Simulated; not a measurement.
C3H4F2 can be A, `C=CC(F)F`, or B, `C/C(F)=C\F`.

Calculated with an electronic-structure code (gas phase, PBE0-D4/def2-TZVP geometries, no zero-point term in ΔE). CCSD(T)/CBS is the MP2 limit (def2-TZVPP, def2-QZVPP) plus CCSD(T) − MP2 in def2-TZVPP, frozen cores. DFT in def2-TZVPP. B3LYP here is the variant with VWN-RPA as its local correlation; programs differ in this. Each species was taken in one conformer, which may not be the lowest.

A:

Z-matrix (Å, degrees):
```
C
C 1 1.490
F 1 1.363 2 109.7
F 1 1.354 2 111.8 3 119.1
H 1 1.097 2 112.9 3 -119.4
C 2 1.322 1 123.8 3 -126.3
H 2 1.086 1 114.4 3 54.3
H 6 1.083 2 121.3 1 0.4
H 6 1.083 2 121.1 1 -179.7
```

B:

Z-matrix (Å, degrees):
```
C
C 1 1.476
H 1 1.093 2 110.3
H 1 1.089 2 110.3 3 -120.5
H 1 1.093 2 110.4 3 119.0
F 2 1.346 1 114.4 3 -59.5
C 2 1.323 1 128.4 3 120.5
F 7 1.339 2 120.9 1 0.0
H 7 1.082 2 124.5 1 -180.0
```

Q: Which is lower in electronic energy at CCSD(T)/CBS, and by how much? (Estimate.)

A: the program gave: A, by 27.8 kJ/mol.

Q: Give E(B) − E(A) in kJ/mol with B2PLYP, PBE-D4, MP2/def2-TZVPP, r2SCAN-D4, B3LYP, PBE0-D4, CCSD/def2-TZVPP. (An estimate is asked.)

A: The calculation gave: B2PLYP 24.2, PBE-D4 13.0, MP2/def2-TZVPP 28.8, r2SCAN-D4 19.0, B3LYP 19.4, PBE0-D4 17.6, CCSD/def2-TZVPP 29.4. None reverses the order clearly.

Q: Does the order hold for the free energy at 298.15 K (harmonic terms from PBE0-D4)? (Estimate.)

A: The calculation gave: Yes: G(B) − G(A) = +25.6 kJ/mol, for one conformer each.

Largest T1 diagnostic: 0.012.

In def2-TZVPP, CCSD(T) changes the Hartree–Fock value by −7.3 kJ/mol (the triples alone add −0.9 kJ/mol) and MP2 changes it by −6.9 kJ/mol. Leaving LDA and LC-ωPBE aside and taking each functional with its dispersion term where it has one, the values, not all of them listed here, spread over 13.0 kJ/mol, from PBE-D4 to BHLYP-D4. LDA lies −3.5 kJ/mol from PBE without D4.

Wall times of runs on species here (9 atoms): PBE-D4/def2-TZVPP single point (2 runs), 2.3 to 2.4 s each; PBE0-D4/def2-TZVPP single point (2 runs), 2.3 to 2.6 s each; r2SCAN-D4/def2-TZVPP single point (2 runs), 3.8 to 3.9 s each; MP2/def2-QZVPP single point (2 runs), 18 to 19 s each; CCSD(T)/def2-TZVPP single point (2 runs), 76 s to 1.7 min each; PBE0-D4/def2-TZVP vibrational analysis (2 runs), 1.7 to 1.8 min each. They ran on 2 threads (processor not recorded). The program was a development build.
